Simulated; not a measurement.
in.yaml

```yaml
crystal:
  periodic: [false, false, false]
  atoms:
    - {symbol: F, position_ang: [0.084066, 0.549880, 1.463631]}
    - {symbol: O, position_ang: [-0.080809, 0.690400, -1.432698]}
    - {symbol: Ge, position_ang: [-0.004188, -0.295881, -0.067240]}
basis:
  gaussian: {orbitals: STO-3G}
magnetization: {spin_polarized: false, initial_magnetization: 1}
correlation: {method: fic_mrcisd_q_relaxed, electrons: outside_noble_gas, active_space: {window: {electrons: 5, orbitals: 4}}}
accuracy: high
```

```sh
$ dft run in.yaml --threads 1 --pin off --events-out ev --progress --plain --max-ram 2393MiB
```

The program prints:

```
424 factors; integrals over basis functions are off by at most 3.1e-8 eV
mean field evaluation 1: about -60499.0499 eV, gradient 3.2e1 eV
mean field evaluation 2: about -60499.1255 eV, gradient 3.2e1 eV
mean field evaluation 4: about -60505.4522 eV, gradient 5.7e0 eV
mean field evaluation 8: about -60506.8705 eV, gradient 1.7e0 eV
mean field evaluation 16: about -60506.9504 eV, gradient 6.4e-2 eV
mean field evaluation 32: about -60506.0035 eV, gradient 2.3e-8 eV
mean field evaluation 64: about -60505.6989 eV, gradient 5.9e0 eV
mean field -60506.95048389 eV, -2223.5894171988 hartree, gradient 2.2e-8 eV, S^2 0.750000; 7 other end points of the search recorded, 0 dependent functions left out
reference -60506.95048389 eV, -2223.5894171988 hartree; 25, 24 occupied and 3, 4 virtual orbitals, 424 factors
state -60507.77974643 eV, -2223.6198920350 hartree
contracted CI cycle   1: correlation 0.00000000 eV, 0.0000000000 hartree, residual 9.16e0 eV
contracted CI cycle   2: correlation -1.93939680 eV, -0.0712715179 hartree, residual 2.60e0 eV
contracted CI cycle   3: correlation -2.17553932 eV, -0.0799495955 hartree, residual 1.39e0 eV
contracted CI cycle   4: correlation -2.22666969 eV, -0.0818286018 hartree, residual 7.50e-1 eV
contracted CI cycle   5: correlation -2.24430565 eV, -0.0824767116 hartree, residual 3.91e-1 eV
contracted CI cycle   6: correlation -2.24913888 eV, -0.0826543295 hartree, residual 2.24e-1 eV
contracted CI cycle   7: correlation -2.25073074 eV, -0.0827128291 hartree, residual 1.08e-1 eV
contracted CI cycle   8: correlation -2.25112333 eV, -0.0827272566 hartree, residual 5.32e-2 eV
contracted CI cycle   9: correlation -2.25124050 eV, -0.0827315623 hartree, residual 2.98e-2 eV
contracted CI cycle  10: correlation -2.25127714 eV, -0.0827329091 hartree, residual 1.73e-2 eV
contracted CI cycle  11: correlation -2.25128702 eV, -0.0827332719 hartree, residual 1.04e-2 eV
contracted CI cycle  12: correlation -2.25129031 eV, -0.0827333928 hartree, residual 7.29e-3 eV
contracted CI cycle  13: correlation -2.25129235 eV, -0.0827334677 hartree, residual 4.20e-3 eV
contracted CI cycle  14: correlation -2.25129291 eV, -0.0827334885 hartree, residual 2.31e-3 eV
contracted CI cycle  15: correlation -2.25129310 eV, -0.0827334953 hartree, residual 1.27e-3 eV
contracted CI cycle  16: correlation -2.25129315 eV, -0.0827334974 hartree, residual 5.61e-4 eV
contracted CI cycle  17: correlation -2.25129316 eV, -0.0827334978 hartree, residual 2.56e-4 eV
contracted CI cycle  18: correlation -2.25129317 eV, -0.0827334978 hartree, residual 1.20e-4 eV
contracted CI cycle  19: correlation -2.25129317 eV, -0.0827334979 hartree, residual 6.41e-5 eV
contracted CI cycle  20: correlation -2.25129317 eV, -0.0827334979 hartree, residual 3.46e-5 eV
contracted CI cycle  21: correlation -2.25129317 eV, -0.0827334979 hartree, residual 1.61e-5 eV
contracted CI cycle  22: correlation -2.25129317 eV, -0.0827334979 hartree, residual 8.51e-6 eV
contracted CI cycle  23: correlation -2.25129317 eV, -0.0827334979 hartree, residual 3.81e-6 eV
state -60507.77974643 eV, -2223.6198920350 hartree; corrected -60510.22848642 eV, -2223.7098815700 hartree
Total energy: -60510.22848642 eV, -2223.7098815700 hartree
```

Natural occupations: 1.9065 1.8805 1.0764 0.1367.

Ran on 1 thread of Arm Neoverse N1, shared host: 3 s wall, 0.09 GiB peak host memory.
